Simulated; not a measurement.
Results of PBE (plane waves, PAW) for hcp Tl.

Settings: plane-wave cutoff 520 eV, 24×24×12 k mesh (along the axes of the cell as run), Fermi–Dirac smearing of a width set by the program, scalar-relativistic PAW data made under PBE.

Computed at the level's own relaxed cell.

Hill averages of the elastic tensor: K = 26.2 GPa, G = 4.7 GPa. Volume 31.433 Å³/atom, mean atomic mass 204.383 u.

Question: Work out the density, the sound velocities of a polycrystal and the elastic Debye temperature at this level.

Answer: ρ = 1.66054 × 204.383/31.433 = 10.797 g/cm³. v_l = √[(K + 4G/3)/ρ] = 1.734 km/s and v_t = √(G/ρ) = 0.660 km/s. The mean follows from 3/v_m³ = 1/v_l³ + 2/v_t³: v_m = 0.749 km/s. Θ_D = (ħ/k_B) v_m (6π²/V)^(1/3) = 76.38 K Å s/km × 0.749 × 1.2351 Å⁻¹ = 71 K, counting all atoms of the cell.

The program is an electronic-structure code.
